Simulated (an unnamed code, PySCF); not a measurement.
Wanted: the gas-phase enthalpy of formation of F/C=C/F at 298 K. Reaction (SMILES): F/C=C/F + 2 C (CH4) → C=C (C2H4) [ethene] + 2 CF (CH3F) [fluoromethane]; bond separation energy.

Geometries: B3LYP-D3(BJ)/def2-TZVP minima from the unnamed code. Valence correlation only, unless marked. Open shells are spin-unrestricted. Spin-orbit coupling is left out. Non-relativistic. CBS marks a two-point X^-3 extrapolation of the correlation energy; Hartree-Fock from the larger set. The bracket is a focal-point correction in the basis named. Thermal terms are rigid-rotor harmonic-oscillator values from B3LYP-D3(BJ) frequencies (unnamed code or PySCF) at 298.15 K and 1 atm. 1 Eh = 627.5095 kcal/mol. PBE is always shown; the other two functionals were drawn at random. The atomisation route leaves out scalar relativity and anharmonic zero-point terms, the atoms' spin-orbit terms, and in the frozen-core level the core correlation. Atomic data: G2/97 table in ASE.

Tabulated enthalpies of formation of the partners: C (CH4) -17.8 kcal/mol, ATcT 1.112; C=C (C2H4) 12.6 kcal/mol, ATcT 1.112; CF (CH3F) -56.5 kcal/mol, ATcT 1.112.

```csv
level,computed ΔH of the reaction (kcal/mol),ΔHf by atomisation and measured atoms (kcal/mol)
PBE/def2-TZVPD (unnamed code),11.6,-98.1
r2SCAN-D4/def2-TZVPD (unnamed code + dftd4),11.8,-76.5
wB97X-V/def2-TZVPD (unnamed code),9.1,-73.7
"RI-MP2/CBS(aug-cc-pVTZ,aug-cc-pVQZ)+[CCSD(T)-MP2]/aug-cc-pVTZ (unnamed code)",8.1,-73.4
```

Q: Derive ΔHf from the reaction at each level, and compare how far the levels part by the two routes.

A: 
The partners sum to -64.8 kcal/mol (products minus other reactants), so ΔHf = (-64.8 - ΔH):
- PBE/def2-TZVPD: -76.4
- r2SCAN-D4/def2-TZVPD: -76.6
- wB97X-V/def2-TZVPD: -73.9
- RI-MP2/CBS(aug-cc-pVTZ,aug-cc-pVQZ)+[CCSD(T)-MP2]/aug-cc-pVTZ: -72.9
All levels span 3.7 kcal/mol by the reaction and 24.7 by atomisation; without PBE they span 3.7 and 3.1. The target has no sound value in the tables used.
